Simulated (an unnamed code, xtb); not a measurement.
Two isomers of C3H5Cl2

Structure I: `CC[C](Cl)Cl`, a doublet. Structure II: `C[C@H](Cl)[CH]Cl`, a doublet. Both are isolated molecules in the gas phase, relaxed with B3LYP-D3(BJ)/def2-SVP; the shapes shown needn't be the lowest conformers.

I (Å):

```xyz
10

C    -1.7632    0.9884   -1.2649
C    -0.4504    1.1187   -0.4755
C    -0.2201    0.0145    0.5067
Cl   -1.1800    0.0056    1.9539
Cl    0.2152   -1.5463   -0.1180
H    -1.7782    0.0488   -1.8378
H    -2.6265    0.9880   -0.5821
H    -1.8784    1.8263   -1.9695
H     0.4074    1.1341   -1.1680
H    -0.4369    2.0698    0.0820
```

II (Å):

```xyz
10

C    -0.1721    1.5929   -0.9636
C     1.1726    0.8902   -0.8850
C     2.2933    1.7203   -1.3399
Cl    1.4682    0.3951    0.9052
Cl    3.7784    0.9944   -1.7937
H    -0.9640    0.9529   -0.5510
H    -0.1537    2.5319   -0.3902
H    -0.4124    1.8253   -2.0136
H     1.1656   -0.0751   -1.4076
H     2.3379    2.7915   -1.1298
```

Quicker runs give these differences E(II) − E(I): GFN2-xTB +15.78 kJ/mol; HF/STO-3G +16.00 kJ/mol (at GFN2-xTB geometries); r2SCAN-D4/def2-SVP +3.90 kJ/mol (at GFN2-xTB geometries).

Problem. Estimate E(II) − E(I) at the level CCSD(T)/def2-SVP + ΔMP2/def2-TZVPP.

Solution. Too close to call at this level: CCSD(T)/def2-SVP + ΔMP2/def2-TZVPP gives E(II) − E(I) = −0.07 kJ/mol.

How the difference moves with the method:

```csv
level,geometry,E(II) − E(I) (kJ/mol),departure from the last row (kJ/mol),"job, with rough time for the two"
GFN2-xTB,GFN2-xTB,+15.78,+15.85,optimisation
HF/STO-3G,GFN2-xTB,+16.00,+16.07,"single point, 1.2 s"
r2SCAN-D4/def2-SVP,GFN2-xTB,+3.90,+3.97,"single point, 10 s"
B3LYP-D3(BJ)/def2-SVP,B3LYP-D3(BJ)/def2-SVP,+3.19,+3.26,"optimisation, 2 min"
HF/def2-SVP,B3LYP-D3(BJ)/def2-SVP,−2.55,−2.48,part of the CCSD(T) run
MP2/def2-SVP,B3LYP-D3(BJ)/def2-SVP,+9.16,+9.23,part of the CCSD(T) run
CCSD(T)/def2-SVP,B3LYP-D3(BJ)/def2-SVP,+6.49,+6.57,single point
CCSD(T)/def2-SVP + ΔMP2/def2-TZVPP,B3LYP-D3(BJ)/def2-SVP,−0.07,,"single point, 2.2 min"
```

As drawn, both hold the same kinds of bond in the same numbers.

The largest departure from CCSD(T)/def2-SVP + ΔMP2/def2-TZVPP is that of HF/STO-3G, 16.07 kJ/mol. The last row adds to CCSD(T) the change of the MP2 difference between the two basis sets, here −6.57 kJ/mol.

With harmonic frequencies from B3LYP-D3(BJ)/def2-SVP (ideal gas, rigid rotor, one conformer each, 298.15 K, 1 atm): on the last row, ΔE + ΔZPE = −2.18, ΔH = −1.83, ΔG = −2.37 kJ/mol.

Open shells are spin-unrestricted. The correlated steps freeze 13 core orbitals. Mirror images aren't counted in ΔG. Run with the unnamed code, xtb 6.7.1; the last row on 2 threads of Intel(R) Xeon(R) Processor @ 2.50GHz (Skylake/Cascade Lake) on a shared host.
